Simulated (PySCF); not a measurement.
# UM06-2X/SBKJC (core potential) run of [NH3]+ (SMILES [NH3+])

Aim: the vertical doublet–quartet gap of [NH3]+ at UM06-2X/SBKJC (core potential), from 2 runs. 

Program for the calculation: PySCF 2.14.0.

12 further runs of the same task are left out: 1 that didn't finish, 11 set aside as unsound or not needed.

## (1) The structure to begin with

[NH3]+: 4 atoms, total charge +1, spin state doublet. As SMILES, `[NH3+]`. Geometry: relaxed at GFN2-xTB.

Bond lengths: N1–H2 1.028 Å, N1–H3 1.028 Å, N1–H4 1.028 Å. Angles: H2–N1–H3 120.0°, H2–N1–H4 120.0°, H3–N1–H4 120.0°.

## (2) The energy at UM06-2X/SBKJC (core potential)

Input file input.py:

```python
from pyscf import gto, dft

system = gto.Mole()
system.atom = '''
N      0.000265    -0.001550    -0.000624
H      0.965083    -0.451172     1.623842
H     -1.881147    -0.452627    -0.169716
H      0.915799     0.905330    -1.453502
'''
system.unit = 'bohr'
system.spin = 1
system.max_memory = 1860
system.basis = 'sbkjc'
system.ecp = {'N': 'sbkjc'}
system.verbose = 3
system.charge = 1
system.build()

mf = dft.UKS(system, xc='m06-2x')
mf.conv_tol = 1e-10
mf.grids.level = 5
mf.kernel()
if not mf.converged:
    mf = mf.newton().run(mf.mo_coeff, mf.mo_occ)

energy = mf.e_tot
print('E(%s) = %.9f' % ('M06-2X', energy))
```

Run with:

```sh
$ OMP_NUM_THREADS=1 python input.py
```

Output:

```text
WARN: HOMO -0.0806701612602477 >= LUMO -0.0806701612602478

converged SCF energy = -11.302267283209  <S^2> = 0.7558274  2S+1 = 2.0058189
E(M06-2X) = -11.302267283
```

Wall time 2.8 s (1 thread of Arm Neoverse V2, shared host); peak memory 0.18 GiB.

## (3) The quartet

Input file input.py:

```python
from pyscf import gto, dft

molecule = gto.Mole()
molecule.atom = 'N 0.000140 -0.000820 -0.000330; H 0.510700 -0.238750 0.859300; H -0.995460 -0.239520 -0.089810; H 0.484620 0.479080 -0.769160'
molecule.charge = 1
molecule.ecp = {'N': 'sbkjc'}
molecule.basis = 'sbkjc'
molecule.max_memory = 1860
molecule.verbose = 3
molecule.spin = 3
molecule.build()

mf = dft.UKS(molecule, xc='m06-2x')
mf.grids.level = 5
mf.conv_tol = 1e-10
mf.kernel()
if not mf.converged:
    mf = mf.newton().run(mf.mo_coeff, mf.mo_occ)

e_final = mf.e_tot
print('Final energy', e_final)
```

Run with:

```sh
$ OMP_NUM_THREADS=1 python input.py
```

Output:

```text
WARN: HOMO 0.147764146015821 >= LUMO -0.378039773886375

WARN: HOMO -0.484567710107068 >= LUMO -1.06604685720774

WARN: HOMO -0.37888004743805 >= LUMO -0.751569027441971

WARN: HOMO -0.377475357185279 >= LUMO -0.73865947257175

WARN: HOMO -0.376163311792446 >= LUMO -0.735718201336561

WARN: HOMO -0.376122072147725 >= LUMO -0.734621930383808

WARN: HOMO -0.375850755630272 >= LUMO -0.733014055678403

WARN: HOMO -0.375829117455876 >= LUMO -0.732887834034596

WARN: HOMO -0.376384596304677 >= LUMO -0.732439633345393

WARN: HOMO -0.376573394222446 >= LUMO -0.732212096916991

WARN: HOMO -0.37594288351807 >= LUMO -0.733470304452022

WARN: HOMO -0.377389011368933 >= LUMO -0.729850769350483

WARN: HOMO -0.37898341662033 >= LUMO -0.72575827949608

WARN: HOMO -0.375593882033549 >= LUMO -0.734601145397348

WARN: HOMO -0.376268489374133 >= LUMO -0.732667537678509

WARN: HOMO -0.37519227330236 >= LUMO -0.73587533499522

WARN: HOMO -0.375406436868619 >= LUMO -0.735218805899291

WARN: HOMO -0.375362602195002 >= LUMO -0.73539393591974

WARN: HOMO -0.375374627199946 >= LUMO -0.735358449145221

WARN: HOMO -0.375375427165491 >= LUMO -0.735357244444491

WARN: HOMO -0.375376448921424 >= LUMO -0.735356821385248

converged SCF energy = -10.7274063084585  <S^2> = 3.7539058  2S+1 = 4.0019524
Final energy -10.727406308458493
```

Run time: 5.4 s. Hardware: 1 thread of Arm Neoverse V2, shared host; peak memory 0.18 GiB.

## (4) Summary of results

Level: UM06-2X/SBKJC (core potential).

| quantity | value |
| --- | --- |
| doublet: total energy | -11.30227 Eh |
| doublet: HOMO energy (highest over α and β) | -21.14 eV |
| doublet: LUMO energy (lowest over α and β) | -11.52 eV |
| doublet: ⟨S²⟩ | 0.756 |
| quartet: total energy | -10.72741 Eh |
| quartet: HOMO energy (highest over α and β) | -10.21 eV |
| quartet: ⟨S²⟩ | 3.754 |
| vertical energy of the quartet above the doublet | 15.643 eV |

What this shows: At this shape the quartet lies 15.64 eV (361 kcal/mol) above the doublet. Mulliken charges (quartet) run from +0.10 on H2 to +0.44 on N1.
